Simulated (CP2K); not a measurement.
# GFN2-xTB run of C2HF2N (SMILES FC1=C(F)N1)

Aim: the energy difference between two shapes of C2HF2N at GFN2-xTB, from 2 runs. 

Program for the calculation: CP2K 2026.2.

3 further runs of the same task are left out: 3 set aside as unsound or not needed.

**1. The system as given**

The species is C2HF2N (6 atoms), meant as a singlet with charge 0. SMILES: `FC1=C(F)N1`. Geometry: relaxed at GFN2-xTB.

Bond lengths: F1–C2 1.302 Å, C2–C3 1.279 Å, C3–F4 1.302 Å, C2–N5 1.491 Å, C3–N5 1.489 Å, N5–H6 1.030 Å. Angles: F1–C2–C3 155.1°, F1–C2–N5 139.5°, C3–C2–N5 64.5°, C2–C3–F4 155.5°, C2–C3–N5 64.7°, F4–C3–N5 139.8°, C2–N5–C3 50.8°, C2–N5–H6 113.1°, C3–N5–H6 112.6°.

**2. A single-point energy at GFN2-xTB**

Input file gas.inp:

```
&GLOBAL
   PROJECT gas
   RUN_TYPE ENERGY
   PRINT_LEVEL MEDIUM
&END

&FORCE_EVAL
   METHOD Quickstep
   &DFT
      CHARGE 0
      MULTIPLICITY 1
      &QS
         METHOD XTB
         EPS_DEFAULT 1.0E-10
         &XTB
            GFN_TYPE TBLITE
            &TBLITE
               METHOD GFN2
            &END
            CHECK_ATOMIC_CHARGES F
         &END
      &END
      &POISSON
         PERIODIC NONE
         POISSON_SOLVER ANALYTIC
      &END
      &SCF
         SCF_GUESS ATOMIC
         EPS_SCF 1.0E-07
         MAX_SCF 150
         ADDED_MOS 8
         &DIAGONALIZATION
            ALGORITHM STANDARD
         &END
         &MIXING
            METHOD DIRECT_P_MIXING
            ALPHA 0.4
         &END
         &SMEAR ON
            METHOD FERMI_DIRAC
            ELECTRONIC_TEMPERATURE [K] 300
         &END
      &END
      # extra output
      &PRINT
         &MOMENTS
            PERIODIC F
            REFERENCE COM
            MAX_MOMENT 1
         &END
         &MO ON
            ENERGIES T
            OCCUPATION_NUMBERS T
            NDIGITS 6
            &EACH
               QS_SCF 0
            &END
            ADD_LAST NUMERIC
         &END
         &HIRSHFELD OFF
         &END
      &END
   &END
   &SUBSYS
      # box in angstrom
      &CELL
         ABC [angstrom] 13.9 14.5 15.4
         PERIODIC NONE
      &END
      &COORD
         F     -1.088950    -1.042740     1.351910
         C     -0.295780    -0.503180     0.471090
         C      0.093460    -0.202840    -0.709840
         F      0.103280    -0.278390    -2.009510
         N      0.772800     0.534000     0.391060
         H      0.415190     1.493150     0.505280
      &END
      &TOPOLOGY
         &CENTER_COORDINATES
         &END
      &END
   &END
&END
```

Command:

```sh
$ OMP_NUM_THREADS=1 cp2k.psmp -i gas.inp > gas.out 2>&1
```

Standard output:

```text
CP2K| version string:                                       CP2K version 2026.2
[...]
 GLOBAL| Method name                                                        CP2K
[...]
 GLOBAL| Run type                                                         ENERGY
[...]
                             - Atoms:                                          6
[...]
                             - Spherical basis functions:                     21
[...]
 Number of electrons:                                                         28
[...]
  *** SCF run converged in    16 steps ***
[...]
  Fermi energy:                                                -0.29006002376300
[...]
 TB_DIPOLE| Moment [Debye]         -0.36818886       0.45046456      -0.02651382
 TB_DIPOLE| Derivative [a.u.]       0.00000000       0.00000000       0.00000000
[...]
 ENERGY| Total FORCE_EVAL ( QS ) energy [hartree]            -17.028365587594376
[...]
```

Run time: 0.99 s. Hardware: 1 thread of Intel Xeon 6975P-C (Granite Rapids), shared host; peak memory 0.19 GiB.

**3. The distorted shape**

Input file run.inp:

```
&GLOBAL
  PROJECT run
  RUN_TYPE ENERGY
  PRINT_LEVEL MEDIUM
&END

&FORCE_EVAL
  METHOD Quickstep
  &DFT
    &QS
      METHOD XTB
      EPS_DEFAULT 1.0E-10
      &XTB
        GFN_TYPE TBLITE
        &TBLITE
          METHOD GFN2
        &END
        CHECK_ATOMIC_CHARGES F
      &END
    &END
    &POISSON
      PERIODIC NONE
      POISSON_SOLVER ANALYTIC
    &END
    &SCF
      SCF_GUESS ATOMIC
      EPS_SCF 1.0E-07
      MAX_SCF 150
      ADDED_MOS 8
      &DIAGONALIZATION
        ALGORITHM STANDARD
      &END
      &MIXING
        METHOD DIRECT_P_MIXING
        ALPHA 0.4
      &END
      &SMEAR ON
        METHOD FERMI_DIRAC
        ELECTRONIC_TEMPERATURE [K] 300
      &END
    &END
    ! extra output
    &PRINT
      &MOMENTS
        PERIODIC F
        REFERENCE COM
        MAX_MOMENT 1
      &END
      &MO ON
        ENERGIES T
        OCCUPATION_NUMBERS T
        NDIGITS 6
        &EACH
          QS_SCF 0
        &END
        ADD_LAST NUMERIC
      &END
      &HIRSHFELD OFF
      &END
    &END
  &END
  ! structure
  &SUBSYS
    &CELL
      ABC 13.9 14.5 15.4
      PERIODIC NONE
    &END
    &COORD
      F     -1.088950    -1.042740     1.351910
      C     -0.509515    -0.710634     0.487097
      C      0.093460    -0.202840    -0.709840
      F      0.103280    -0.278390    -2.009510
      N      0.772800     0.534000     0.391060
      H      0.415190     1.493150     0.505280
    &END
    &TOPOLOGY
      &CENTER_COORDINATES
      &END
    &END
  &END
&END
```

Command:

```sh
$ OMP_NUM_THREADS=1 cp2k.psmp -i run.inp -o run.out
```

Standard output:

```text
CP2K| version string:                                       CP2K version 2026.2
[...]
 GLOBAL| Method name                                                        CP2K
[...]
 GLOBAL| Run type                                                         ENERGY
[...]
                             - Atoms:                                          6
[...]
                             - Spherical basis functions:                     21
[...]
 Number of electrons:                                                         28
[...]
  *** SCF run converged in    19 steps ***
[...]
  Fermi energy:                                                -0.28459551279769
[...]
 TB_DIPOLE| Moment [Debye]         -1.56691866      -0.59271795       0.95723846
 TB_DIPOLE| Derivative [a.u.]       0.00000000       0.00000000       0.00000000
[...]
 ENERGY| Total FORCE_EVAL ( QS ) energy [hartree]            -16.928415302935658
[...]
```

It took 0.88 s on 1 thread of Intel Xeon 6975P-C (Granite Rapids), shared host; peak memory 0.19 GiB.

**4. Results**

Level: GFN2-xTB.

| quantity | value |
| --- | --- |
| first shape: total energy | -17.02837 Eh |
| first shape: dipole moment (from atomic charges alone) | 0.58 D |
| first shape: HOMO energy | -10.74 eV |
| first shape: LUMO energy | -7.00 eV |
| first shape: HOMO–LUMO gap | 3.75 eV |
| distorted shape: total energy | -16.92842 Eh |
| distorted shape: dipole moment (from atomic charges alone) | 1.93 D |
| distorted shape: HOMO energy | -10.04 eV |
| distorted shape: LUMO energy | -6.85 eV |
| distorted shape: HOMO–LUMO gap | 3.19 eV |
| energy change with the atoms displaced | 2.720 eV |

In words: With the atoms displaced the energy rises by 2.72 eV (262 kJ/mol). The dipole (first shape) comes from point charges on the atoms alone, without atomic dipoles, so it is partial. The dipole (distorted shape) comes from point charges on the atoms alone, without atomic dipoles, so it is partial.
